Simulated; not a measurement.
System: H$_{4}$BSiO$_{3}$, net charge 0, doublet state. SMILES: OB(O[SiH3])[O]
Structure (B3LYP-D3(BJ)/def2-TZVP minimum search):
```
O
B 1 1.3518
O 2 1.3705 1 119.50
O 2 1.3712 1 121.92 3 -180.00
H 4 0.9627 2 115.56 1 180.00
Si 1 1.6573 2 134.76 3 180.00
H 6 1.4757 1 106.46 2 180.00
H 6 1.4788 7 110.15 1 -119.31
H 6 1.4788 7 110.15 8 -121.38
```
Charge 0, spin multiplicity 2.

Wanted: enthalpy of formation at 298 K, in kcal/mol. Conventions: spin-orbit terms left out; frozen cores in correlated levels; 6-31G* and kin with 6d, 5d where marked; UHF or UKS for open shells; non-relativistic; no dispersion term unless named. Basis-set limits of correlation are two-point, X^-3; Hartree-Fock from the larger set. First-principles rows: single points at B3LYP-D3(BJ) geometries, with unscaled harmonic terms from B3LYP/6-31G* at its own minima, enthalpies of formation by atomisation with measured atoms.

```json
[
 {"species": "[O]B(O)O[SiH3]", "coefficient": "+1", "E at HF/6-31G*, Eh": "-540.66865", "E at B3LYP/def2-TZVPD, Eh": "-542.68195", "H(298 K) - E, kcal/mol": "37.12"},
 {"species": "B atom", "coefficient": "-1", "E at HF/6-31G*, Eh": "-24.52204", "E at B3LYP/def2-TZVPD, Eh": "-24.66397", "H(298 K) - E, kcal/mol": "-"},
 {"species": "H atom", "coefficient": "-4", "E at HF/6-31G*, Eh": "-0.49823", "E at B3LYP/def2-TZVPD, Eh": "-0.50215", "H(298 K) - E, kcal/mol": "-"},
 {"species": "O atom", "coefficient": "-3", "E at HF/6-31G*, Eh": "-74.78393", "E at B3LYP/def2-TZVPD, Eh": "-75.09698", "H(298 K) - E, kcal/mol": "-"},
 {"species": "Si atom", "coefficient": "-1", "E at HF/6-31G*, Eh": "-288.83179", "E at B3LYP/def2-TZVPD, Eh": "-289.39218", "H(298 K) - E, kcal/mol": "-"}
]
```

The atoms take no thermal term, since their enthalpies of formation at 0 K are used: the result is the sum of coefficient times E, plus the molecule's thermal term, plus number times (enthalpy of formation minus H(298) - H(0)) over the atoms. Measured values of the atoms (G2/97 table in ASE), kcal/mol:

| atom | number | enthalpy of formation of the gas at 0 K | H(298) - H(0) of the element's standard state |
|---|---|---|---|
| B | 1 | 136.20 | 0.29 |
| H | 4 | 51.63 | 1.01 |
| O | 3 | 58.99 | 1.04 |
| Si | 1 | 106.60 | 0.76 |

Coupled cluster is a level with limits of its own, used here on species with T1 under 0.025 (0.045 for open shells) and stable references: CCSD(T)/CBS(cc-pV(T+d)Z,cc-pV(Q+d)Z). Value to compare with, CCSD(T)/CBS(cc-pV(T+d)Z,cc-pV(Q+d)Z): -184.7 kcal/mol. 1 Eh = 627.5095 kcal/mol.

### Question
Compute it at each level from the table, and compare with CCSD(T)/CBS(cc-pV(T+d)Z,cc-pV(Q+d)Z).

### Answer

- HF/6-31G*: the sum of coefficient times E is -0.97011 Eh, or -608.75 kcal/mol; the thermal terms add 37.12; the atoms' measured terms add 618.08. Result: 46.4 kcal/mol. Its difference against CCSD(T)/CBS(cc-pV(T+d)Z,cc-pV(Q+d)Z) is 231.1 kcal/mol.
- B3LYP/def2-TZVPD: the sum of coefficient times E is -1.32626 Eh, or -832.24 kcal/mol; the thermal terms add 37.12; the atoms' measured terms add 618.08. Result: -177.0 kcal/mol. Its difference against CCSD(T)/CBS(cc-pV(T+d)Z,cc-pV(Q+d)Z) is 7.7 kcal/mol.
